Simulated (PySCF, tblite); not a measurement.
# CH₅N: changes of charge

What do calculations give for the changes of charge of CH₅N (`CN`)?

Programs: tblite 0.8.0 and PySCF 2.14.0, with routines of our own; each step states its level. All values are computed. Atoms count from 0.

## Step 1: The starting structure

7 atoms, charge 0, multiplicity 1; geometry from: start built from the parent or by distance geometry.

## Step 2: Optimising the geometry with GFN2-xTB

Job settings and geometry (Å):

```
{"job": {"kind": "relax", "xc": "GFN2-xTB", "basis": "xTB"}, "charge": 0, "multiplicity": 1}
C     -0.561300     0.113900    -0.012500
N      0.818500    -0.122800    -0.203200
H     -1.073100    -0.539500    -0.755800
H     -0.825100     1.194000    -0.222200
H     -0.930600    -0.240000     0.992100
H      1.139000    -1.063300     0.100100
H      1.439400     0.667500     0.047300
```

Command:

```bash
$ OMP_NUM_THREADS=1 python redox_run.py task.json out
```

This one command runs all jobs of the session in turn.

Standard output:

```text
step      E/eV     max force
  0    -206.21368    2.000
  1    -206.31394    0.865
  2    -206.35720    0.872
  3    -206.40562    0.424
  4    -206.41507    0.309
  5    -206.42377    0.250
  6    -206.42701    0.251
  7    -206.43137    0.220
  8    -206.43426    0.163
  9    -206.43649    0.141
 10    -206.43771    0.123
 11    -206.43890    0.129
 12    -206.44028    0.130
 13    -206.44169    0.142
 14    -206.44295    0.114
 15    -206.44447    0.132
 16    -206.44682    0.214
 17    -206.45005    0.235
 18    -206.45345    0.205
 19    -206.45575    0.117
 20    -206.45666    0.097
 21    -206.45714    0.081
 22    -206.45749    0.048
 23    -206.45764    0.047
 24    -206.45770    0.026
 25    -206.45773    0.019
 26    -206.45775    0.012
 27    -206.45776    0.010
```

Hardware: 1 thread of Arm Neoverse V1, shared host.

Step by step:

```
step  energy from step 0 (eV)  largest force (eV/Å)
   0                   0.0000                2.0003
   1                  -0.1003                0.8655
   2                  -0.1435                0.8716
   3                  -0.1919                0.4242
   4                  -0.2014                0.3090
   5                  -0.2101                0.2499
   6                  -0.2133                0.2514
   7                  -0.2177                0.2200
   8                  -0.2206                0.1628
   9                  -0.2228                0.1415
  10                  -0.2240                0.1229
  11                  -0.2252                0.1290
  12                  -0.2266                0.1301
  13                  -0.2280                0.1415
  14                  -0.2293                0.1143
  15                  -0.2308                0.1317
  16                  -0.2331                0.2136
  17                  -0.2364                0.2351
  18                  -0.2398                0.2053
  19                  -0.2421                0.1174
  20                  -0.2430                0.0975
  21                  -0.2435                0.0807
  22                  -0.2438                0.0481
  23                  -0.2440                0.0466
  24                  -0.2440                0.0261
  25                  -0.2440                0.0188
  26                  -0.2441                0.0121
  27                  -0.2441                0.0100
```

Distances of close pairs at the start and the end, largest changes first:

```
 bond  before (Å)  after (Å)  change (Å)
C0–H3       1.131      1.090      -0.042
C0–N1       1.413      1.452      +0.040
C0–H4       1.127      1.100      -0.028
C0–H2       1.114      1.089      -0.025
N1–H5       1.039      1.015      -0.024
N1–H6       1.036      1.015      -0.021
```

The end geometry stands in the next job.

## Step 3: Harmonic vibrations with GFN2-xTB

Job settings and geometry (Å):

```
{"job": {"kind": "ir", "xc": "GFN2-xTB", "basis": "xTB"}, "charge": 0, "multiplicity": 1}
C     -0.563901     0.096039    -0.035925
N      0.857006    -0.072462    -0.285417
H     -1.113385    -0.590304    -0.679332
H     -0.843706     1.114906    -0.301729
H     -0.868422    -0.086250     1.005005
H      1.146197    -1.016771    -0.051631
H      1.392880     0.564651     0.294874
```

Standard output:

```text
mode    cm-1     km/mol
  1     348.8     40.80
  2     915.9    148.97
  3     950.2      4.05
  4    1104.7     13.65
  5    1161.6     38.10
  6    1294.2      0.91
  7    1418.7      2.67
  8    1496.6      6.85
  9    1499.9      0.56
 10    1573.5     26.33
 11    2867.0    107.35
 12    3012.9     37.51
 13    3015.0     32.36
 14    3383.1     10.92
 15    3413.6     12.49
ZPE 164.221  H(298)-E 175.539  G(298)-E 104.173 kJ/mol  S 239.36 J/(mol K)
```

Hardware: 1 thread of Arm Neoverse V1, shared host.

The strongest bands and the atoms that carry them (share of the mass-weighted mode):

```
cm⁻¹  km/mol                               atoms
 349    40.8  H6 31 %, H5 31 %, H2 12 %, H3 12 %
 916   149.0  H6 30 %, H5 30 %, N1 14 %, H4 12 %
1105    13.7                    C0 45 %, N1 38 %
1162    38.1  H4 26 %, C0 17 %, N1 13 %, H2 13 %
1574    26.3                    H6 45 %, H5 45 %
2867   107.3                             H4 93 %
3013    37.5                    H3 47 %, H2 44 %
3015    32.4                    H2 49 %, H3 46 %
```

## Step 4: Optimising the geometry at PBE0-D3(BJ)/def2-SVP

Settings changed since step 3:

```diff
@@ -1,2 +1,2 @@
-{"job": {"kind": "ir", "xc": "GFN2-xTB", "basis": "xTB"}, "charge": 0, "multiplicity": 1}
+{"job": {"xc": "PBE0", "basis": "def2-SVP", "d3": "d3bj", "grid": 1, "kind": "geom"}, "charge": 0, "multiplicity": 1}
 C     -0.563901     0.096039    -0.035925
```

Standard output:

```text
step   0  E = -95.66826231  max force = 0.016325
step   1  E = -95.66883564  max force = 0.002293
step   2  E = -95.66884435  max force = 0.000113
optimisation converged
```

Wall time 2 s (1 thread of Arm Neoverse V1, shared host).

Along the way:

```
step  energy from step 0 (eV)  largest force component (eV/Å)
   0                   0.0000                          0.8395
   1                  -0.0156                          0.1179
   2                  -0.0158                          0.0058
```

Close pairs (by a distance rule), those that changed most:

```
 bond  before (Å)  after (Å)  change (Å)
C0–H2       1.089      1.102      +0.012
C0–H3       1.090      1.102      +0.012
C0–H4       1.100      1.111      +0.011
C0–N1       1.452      1.447      -0.006
N1–H6       1.015      1.018      +0.003
N1–H5       1.015      1.018      +0.003
```

The next job starts from the end point, and lists it.

```
                         at the end point                  value
  point group (found at 0.08 Å tolerance)                     Cs
rotational constants (GHz, main isotopes)  103.0, 23.035, 22.135
                        dipole moment (D)                   1.35
```

## Step 5: Harmonic vibrations (CH₅N): PBE0-D3(BJ)/def2-SVP

Job settings and geometry (Å):

```
{"job": {"xc": "PBE0", "basis": "def2-SVP", "d3": "d3bj", "grid": 2, "kind": "hessian"}, "charge": 0, "multiplicity": 1}
C     -0.551264     0.092027    -0.038787
N      0.865088    -0.068764    -0.286190
H     -1.123929    -0.589768    -0.687920
H     -0.863863     1.113536    -0.308995
H     -0.891357    -0.087770     1.003381
H      1.164729    -1.010593    -0.043493
H      1.403996     0.558845     0.306577
```

Standard output:

```text
coarse grid: 5248 points
cycle   1  E = -95.6357634319  dE = -2.551e-02  |g| = 3.190e-01  |ddm| = 2.309e+00
cycle   2  E = -95.6287199102  dE =  7.044e-03  |g| = 3.736e-01  |ddm| = 6.102e-01
cycle   3  E = -95.6601884031  dE = -3.147e-02  |g| = 2.748e-02  |ddm| = 3.310e-01
cycle   4  E = -95.6603311054  dE = -1.427e-04  |g| = 8.668e-03  |ddm| = 2.657e-02
cycle   5  E = -95.6603466358  dE = -1.553e-05  |g| = 2.998e-03  |ddm| = 8.822e-03
cycle   6  E = -95.6603487721  dE = -2.136e-06  |g| = 1.754e-04  |ddm| = 2.397e-03
final grid: 49064 points
cycle   7  E = -95.6688555264  dE = -9.563e-06  |g| = 5.816e-03  |ddm| = 1.272e-02
cycle   8  E = -95.6688525173  dE =  3.009e-06  |g| = 6.899e-03  |ddm| = 1.079e-02
cycle   9  E = -95.6688637677  dE = -1.125e-05  |g| = 3.362e-04  |ddm| = 5.883e-03
cycle  10  E = -95.6688637908  dE = -2.314e-08  |g| = 1.052e-04  |ddm| = 3.060e-04
cycle  11  E = -95.6688637932  dE = -2.393e-09  |g| = 1.199e-05  |ddm| = 8.296e-05
cycle  12  E = -95.6688637932  dE = -3.453e-11  |g| = 7.826e-07  |ddm| = 1.479e-05
converged SCF energy = -95.6688637932

mode    cm-1
  1     330.2
  2     828.0
  3     978.0
  4    1117.4
  5    1171.2
  6    1338.1
  7    1442.8
  8    1477.3
  9    1494.7
 10    1645.2
 11    2973.5
 12    3087.5
 13    3136.1
 14    3544.7
 15    3626.5
ZPE 168.621  H(298)-E 180.021  G(298)-E 108.496 kJ/mol  S 239.90 J/(mol K)
```

It took 14 s on 1 thread of Arm Neoverse V1, shared host; peak memory 0.7 GiB.

Zero-point energy 168.62 kJ/mol (xTB gave 164.22).

## Step 6: Single point (CH₅N): wB97X-D3(BJ)/ma-def2-TZVP

Geometry: PBE0-D3(BJ)/def2-SVP.

Settings changed since step 5:

```diff
@@ -1,2 +1,2 @@
-{"job": {"xc": "PBE0", "basis": "def2-SVP", "d3": "d3bj", "grid": 2, "kind": "hessian"}, "charge": 0, "multiplicity": 1}
+{"job": {"kind": "sp", "xc": "wB97X", "basis": "ma-def2-TZVP", "d3": "d3bj", "grid": 2}, "charge": 0, "multiplicity": 1}
 C     -0.551264     0.092027    -0.038787
```

Standard output:

```text
coarse grid: 5248 points
cycle   1  E = -95.9313303405  dE = -3.165e-03  |g| = 2.664e-01  |ddm| = 1.574e+00
cycle   2  E = -95.9405625124  dE = -9.232e-03  |g| = 2.078e-01  |ddm| = 4.260e-01
cycle   3  E = -95.9485117399  dE = -7.949e-03  |g| = 2.891e-02  |ddm| = 1.453e-01
cycle   4  E = -95.9487082191  dE = -1.965e-04  |g| = 5.949e-03  |ddm| = 2.396e-02
cycle   5  E = -95.9487228588  dE = -1.464e-05  |g| = 1.148e-03  |ddm| = 9.107e-03
cycle   6  E = -95.9487238625  dE = -1.004e-06  |g| = 4.305e-04  |ddm| = 3.033e-03
final grid: 49064 points
cycle   7  E = -95.9402709221  dE = -2.136e-05  |g| = 2.276e-03  |ddm| = 1.496e-02
cycle   8  E = -95.9402716399  dE = -7.179e-07  |g| = 1.614e-03  |ddm| = 2.382e-03
cycle   9  E = -95.9402721893  dE = -5.494e-07  |g| = 1.966e-04  |ddm| = 9.408e-04
cycle  10  E = -95.9402722035  dE = -1.416e-08  |g| = 1.106e-04  |ddm| = 2.568e-04
cycle  11  E = -95.9402722067  dE = -3.191e-09  |g| = 2.320e-05  |ddm| = 9.387e-05
converged SCF energy = -95.9402722067
```

It took 1.4 s on 1 thread of Arm Neoverse V1, shared host.

## Step 7: Single point (CH₅N+ (doublet)): wB97X-D3(BJ)/ma-def2-TZVP

Geometry: PBE0-D3(BJ)/def2-SVP, that of another charge or spin state.

Settings changed since step 6:

```diff
@@ -1,2 +1,2 @@
-{"job": {"kind": "sp", "xc": "wB97X", "basis": "ma-def2-TZVP", "d3": "d3bj", "grid": 2}, "charge": 0, "multiplicity": 1}
+{"job": {"kind": "sp", "xc": "wB97X", "basis": "ma-def2-TZVP", "d3": "d3bj", "grid": 2}, "charge": 1, "multiplicity": 2}
 C     -0.551264     0.092027    -0.038787
```

Standard output:

```text
final grid: 49064 points
cycle   1  E = -95.5356913507  dE = -2.458e-02  |g| = 3.451e-01  |ddm| = 3.894e-01
cycle   2  E = -95.5454249930  dE = -9.734e-03  |g| = 3.008e-01  |ddm| = 2.867e-01
cycle   3  E = -95.5813769174  dE = -3.595e-02  |g| = 1.567e-02  |ddm| = 1.414e-01
cycle   4  E = -95.5816295768  dE = -2.527e-04  |g| = 9.552e-03  |ddm| = 1.533e-02
cycle   5  E = -95.5817446295  dE = -1.151e-04  |g| = 3.498e-03  |ddm| = 1.061e-02
cycle   6  E = -95.5817832579  dE = -3.863e-05  |g| = 1.046e-03  |ddm| = 8.432e-03
cycle   7  E = -95.5817867591  dE = -3.501e-06  |g| = 3.025e-04  |ddm| = 2.734e-03
cycle   8  E = -95.5817870190  dE = -2.599e-07  |g| = 1.058e-04  |ddm| = 6.918e-04
cycle   9  E = -95.5817870562  dE = -3.720e-08  |g| = 3.643e-05  |ddm| = 2.477e-04
cycle  10  E = -95.5817870610  dE = -4.798e-09  |g| = 1.274e-05  |ddm| = 8.880e-05
converged SCF energy = -95.5817870610
```

Run time: 3 s. Hardware: 1 thread of Arm Neoverse V1, shared host.

## Step 8: Optimising the geometry with GFN2-xTB

This step treats CH5N+ (doublet), labelled `C[NH2+]` (the label fixes atoms and charge, not where charge and spin sit).

Job settings and geometry (Å):

```
{"job": {"kind": "relax", "xc": "GFN2-xTB", "basis": "xTB"}, "charge": 1, "multiplicity": 2}
C     -0.535000     0.085900    -0.044100
N      0.854400    -0.060100    -0.309200
H     -1.106500    -0.597400    -0.684700
H     -0.866400     1.128200    -0.329600
H     -0.894600    -0.091600     1.014700
H      1.153700    -1.012300    -0.052300
H      1.404400     0.564700     0.295600
```

Standard output:

```text
step      E/eV     max force
  0    -192.05277    3.484
  1    -192.26556    2.156
  2    -192.45468    0.915
  3    -192.52348    0.532
  4    -192.55029    0.571
  5    -192.56006    0.537
  6    -192.57360    0.373
  7    -192.58541    0.404
  8    -192.59630    0.287
  9    -192.60256    0.205
 10    -192.60463    0.109
 11    -192.60544    0.105
 12    -192.60606    0.069
 13    -192.60638    0.040
 14    -192.60649    0.027
 15    -192.60654    0.019
 16    -192.60658    0.020
 17    -192.60659    0.011
 18    -192.60659    0.004
 19    -192.56076    1.123
 20    -192.59801    0.431
 21    -192.60900    0.255
 22    -192.61138    0.118
 23    -192.61229    0.076
 24    -192.61278    0.083
 25    -192.61329    0.069
 26    -192.61348    0.035
 27    -192.61353    0.018
 28    -192.61355    0.018
 29    -192.61358    0.016
 30    -192.61360    0.013
 31    -192.61361    0.010
 32    -192.61362    0.013
 33    -192.61364    0.020
 34    -192.61367    0.024
 35    -192.61370    0.021
 36    -192.61372    0.012
 37    -192.61374    0.014
 38    -192.61376    0.023
 39    -192.61380    0.038
 40    -192.61390    0.055
 41    -192.61403    0.059
 42    -192.61416    0.040
 43    -192.61422    0.014
 44    -192.61423    0.011
 45    -192.61424    0.011
 46    -192.61425    0.013
 47    -192.61426    0.010
```

The steps of the relaxation: (not every step is listed) (the energy doesn't fall at every step)

```
step  energy from step 0 (eV)  largest force (eV/Å)
   0                   0.0000                3.4845
   1                  -0.2128                2.1564
   2                  -0.4019                0.9145
   3                  -0.4707                0.5324
   4                  -0.4975                0.5710
   5                  -0.5073                0.5370
   6                  -0.5208                0.3726
   7                  -0.5326                0.4042
   8                  -0.5435                0.2871
  11                  -0.5527                0.1047
  14                  -0.5537                0.0270
  17                  -0.5538                0.0112
  20                  -0.5452                0.4307
  23                  -0.5595                0.0762
  26                  -0.5607                0.0351
  29                  -0.5608                0.0164
  32                  -0.5608                0.0130
  35                  -0.5609                0.0208
  38                  -0.5610                0.0233
  41                  -0.5613                0.0592
  42                  -0.5614                0.0396
  43                  -0.5614                0.0137
  44                  -0.5615                0.0114
  45                  -0.5615                0.0110
  46                  -0.5615                0.0129
  47                  -0.5615                0.0096
```

Close pairs (by a distance rule), those that changed most:

```
 bond  before (Å)  after (Å)  change (Å)
C0–N1       1.422      1.371      -0.051
C0–H4       1.132      1.114      -0.018
C0–H3       1.130      1.114      -0.017
N1–H5       1.031      1.015      -0.016
N1–H6       1.029      1.016      -0.013
C0–H2       1.097      1.091      -0.007
```

The final coordinates are the input of the step that follows.

## Step 9: Infrared spectrum with GFN2-xTB

Job settings and geometry (Å):

```
{"job": {"kind": "ir", "xc": "GFN2-xTB", "basis": "xTB"}, "charge": 1, "multiplicity": 2}
C     -0.553349     0.079457    -0.032594
N      0.803461    -0.116036    -0.021129
H     -1.093615    -0.698703    -0.572930
H     -0.818586     1.088880    -0.421157
H     -0.956924     0.197448     0.999062
H      1.231698    -0.916405    -0.475516
H      1.421260     0.539750     0.448309
```

Standard output:

```text
mode    cm-1     km/mol
  1     182.6     49.63
  2     591.7    243.65
  3     881.9     50.96
  4     915.0     36.63
  5    1158.5      1.59
  6    1231.3     67.19
  7    1258.4    136.46
  8    1271.6     47.41
  9    1362.6     65.88
 10    1438.2     13.46
 11    2679.0    101.89
 12    2779.5     45.43
 13    3026.7      9.68
 14    3344.2    111.04
 15    3390.5    124.16
ZPE 152.593  H(298)-E 164.970  G(298)-E 90.044 kJ/mol  S 251.30 J/(mol K)
```

Hardware: 1 thread of Arm Neoverse V1, shared host.

Which atoms move in the most intense modes:

```
cm⁻¹  km/mol                               atoms
 592   243.7           H6 39 %, H5 39 %, N1 20 %
 882    51.0  H6 31 %, H5 28 %, H2 16 %, H3 10 %
1231    67.2           H2 61 %, H4 15 %, H3 15 %
1258   136.5           C0 28 %, H3 27 %, H4 27 %
1363    65.9  H2 27 %, H5 23 %, H6 19 %, H3 11 %
2679   101.9                    H4 48 %, H3 44 %
3344   111.0                    H6 61 %, H5 35 %
3390   124.2                    H5 58 %, H6 32 %
```

## Step 10: Relaxing the molecule at PBE0-D3(BJ)/def2-SVP

This step treats CH₅N+ (doublet), labelled `C[NH2+]` (the label fixes atoms and charge, not where charge and spin sit).

Settings changed since step 9:

```diff
@@ -1,2 +1,2 @@
-{"job": {"kind": "ir", "xc": "GFN2-xTB", "basis": "xTB"}, "charge": 1, "multiplicity": 2}
+{"job": {"xc": "PBE0", "basis": "def2-SVP", "d3": "d3bj", "grid": 1, "kind": "geom"}, "charge": 1, "multiplicity": 2}
 C     -0.553349     0.079457    -0.032594
```

Standard output:

```text
step   0  E = -95.34858991  max force = 0.022302
step   1  E = -95.34985209  max force = 0.004654
step   2  E = -95.34989243  max force = 0.000374
step   3  E = -95.34989303  max force = 0.000055
optimisation converged
```

Run time: 3.7 s. Hardware: 1 thread of Arm Neoverse V1, shared host.

Along the way:

```
step  energy from step 0 (eV)  largest force component (eV/Å)
   0                   0.0000                          1.1468
   1                  -0.0343                          0.2393
   2                  -0.0354                          0.0192
   3                  -0.0355                          0.0028
```

Distances of close pairs at the start and the end, largest changes first:

```
 bond  before (Å)  after (Å)  change (Å)
C0–N1       1.371      1.403      +0.032
N1–H5       1.015      1.028      +0.012
N1–H6       1.016      1.028      +0.012
C0–H2       1.091      1.095      +0.005
C0–H4       1.114      1.114      +0.000
C0–H3       1.114      1.114      +0.000
```

The end geometry stands in the next job.

```
                         at the end point                  value
  point group (found at 0.08 Å tolerance)                     Cs
rotational constants (GHz, main isotopes)  105.2, 24.066, 22.235
                                     ⟨S²⟩                  0.755
```

## Step 11: Harmonic vibrations (CH₅N+ (doublet), C[NH2+]): PBE0-D3(BJ)/def2-SVP

Job settings and geometry (Å):

```
{"job": {"xc": "PBE0", "basis": "def2-SVP", "d3": "d3bj", "grid": 2, "kind": "hessian"}, "charge": 1, "multiplicity": 2}
C     -0.583940     0.089294    -0.027336
N      0.805223    -0.109366    -0.020715
H     -1.110374    -0.700664    -0.573573
H     -0.809822     1.095264    -0.449352
H     -0.948737     0.166770     1.022907
H      1.249039    -0.915551    -0.477870
H      1.436364     0.551690     0.449420
```

Standard output:

```text
coarse grid: 5248 points
cycle   1  E = -95.3233751406  dE =  3.127e-01  |g| = 1.750e-01  |ddm| = 1.634e+00
cycle   2  E = -95.3229555027  dE =  4.196e-04  |g| = 2.005e-01  |ddm| = 3.336e-01
cycle   3  E = -95.3415631293  dE = -1.861e-02  |g| = 3.096e-02  |ddm| = 1.486e-01
cycle   4  E = -95.3420306416  dE = -4.675e-04  |g| = 1.103e-02  |ddm| = 2.998e-02
cycle   5  E = -95.3421033320  dE = -7.269e-05  |g| = 4.628e-03  |ddm| = 1.162e-02
cycle   6  E = -95.3421200611  dE = -1.673e-05  |g| = 9.599e-04  |ddm| = 6.325e-03
cycle   7  E = -95.3421209973  dE = -9.361e-07  |g| = 1.974e-04  |ddm| = 1.549e-03
final grid: 49064 points
cycle   8  E = -95.3498819697  dE = -1.275e-05  |g| = 3.309e-03  |ddm| = 7.433e-03
cycle   9  E = -95.3498819797  dE = -1.002e-08  |g| = 3.400e-03  |ddm| = 5.177e-03
cycle  10  E = -95.3498875060  dE = -5.526e-06  |g| = 2.121e-04  |ddm| = 2.562e-03
cycle  11  E = -95.3498875269  dE = -2.095e-08  |g| = 1.166e-04  |ddm| = 2.276e-04
cycle  12  E = -95.3498875333  dE = -6.381e-09  |g| = 1.945e-05  |ddm| = 8.443e-05
cycle  13  E = -95.3498875337  dE = -4.170e-10  |g| = 4.242e-06  |ddm| = 3.432e-05
cycle  14  E = -95.3498875337  dE = -2.564e-11  |g| = 7.315e-07  |ddm| = 9.609e-06
converged SCF energy = -95.3498875337

mode    cm-1
  1     -58.1
  2     721.0
  3     898.2
  4     991.4
  5    1099.6
  6    1233.7
  7    1309.8
  8    1364.6
  9    1456.5
 10    1599.7
 11    2950.4
 12    2995.9
 13    3227.0
 14    3464.5
 15    3578.3
ZPE 161.188  H(298)-E 173.948  G(298)-E 97.707 kJ/mol  S 255.71 J/(mol K)
```

Run time: 28 s. Hardware: 1 thread of Arm Neoverse V1, shared host; peak memory 0.81 GiB.

Zero-point energy 161.19 kJ/mol (xTB gave 152.59). The log holds an imaginary mode, so this geometry is no minimum and the value is not that of one.

(Continued in part 2 of 2.)
